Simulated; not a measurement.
Geometry optimisation, RKS PBE0/def2-SVP.

Input file:

```yaml
crystal:
  periodic: [false, false, false]
  atoms:
    - { symbol: B, position_ang: [0.0, 0.0, 0.0] }
    - { symbol: "N", position_ang: [1.0346, 0.0, 1.4114] }
    - { symbol: H, position_ang: [0.1576, -0.2713, 1.9414] }
    - { symbol: H, position_ang: [1.9116, 0.2713, 1.9414] }
    - { symbol: H, position_ang: [1.3899, 0.0, -0.0116] }
    - { symbol: O, position_ang: [-1.2211, 0.0, -0.705] }
    - { symbol: H, position_ang: [-1.7308, -0.8467, -0.4965] }
basis:
  gaussian: { orbitals: def2-SVP }
hamiltonian:
  xc: pbe0
relax:
  f_tol: 0.15
  max_steps: 25
  restrain:
    - { distance: [1, 4], at: 1.06, k: 30.0 }
    - { distance: [0, 1], at: 2.75, k: 30.0 }
    - { distance: [0, 4], at: 2.39, k: 30.0 }
```

Launched with:

```bash
$ dft run input.yaml --threads 1 --pin off --max-ram 2048MiB --backend cpu --events-out ev --progress --plain --runs-dir out
```

Question: Where does it end, and by what steps?

Answer: The run ended unconverged. The restraints hold the end off the free minimum; the threshold counts their pulls, which the force column leaves out. Restrained pairs: N2–H5 (1.47 → 1.04 Å), B1–N2 (1.75 → 2.77 Å), B1–H5 (1.39 → 2.39 Å). After 24 steps the energy has fallen by 3.834 eV (the restraints' own energy left out); H7 moved furthest, 1.58 Å.

```tsv
step	energy less start (eV)	largest force component (eV/Å)	accepted
0	0.0000	7.700	yes
1	1.5174	5.281	yes
2	1.3993	12.662	yes
3	-0.3728	9.657	yes
4	-2.3632	1.888	yes
5	-2.8574	1.209	yes
6	-2.8666	2.567	no
7	-2.9619	1.439	yes
8	-3.0152	1.295	yes
9	-3.0987	0.846	yes
10	-3.2047	0.581	yes
11	-3.2598	0.531	yes
12	-3.3228	0.534	yes
13	-3.2933	2.078	no
14	-3.3571	0.552	yes
15	-3.3919	0.532	yes
16	-3.4397	0.625	yes
17	-3.4986	0.777	yes
18	-3.5670	1.040	yes
19	-3.6749	0.826	yes
20	-3.7671	0.655	yes
21	-3.7953	1.170	yes
22	-3.8183	0.579	yes
23	-3.8339	0.807	yes
24	-3.8290	0.765	no
```

```xyz
7
Properties=species:S:1:pos:R:3
B -0.474 0.241 -1.244
N 0.677 -0.144 1.247
H 0.522 0.595 1.932
H 1.263 -0.854 1.684
H 1.209 0.277 0.459
O -1.144 -0.469 -0.433
H -0.512 -0.492 0.437
```

Time of the run: 46 s on 1 thread of Intel(R) Xeon(R) Platinum 8259CL CPU @ 2.50GHz (Skylake/Cascade Lake) (shared host), peak memory 0.14 GiB.
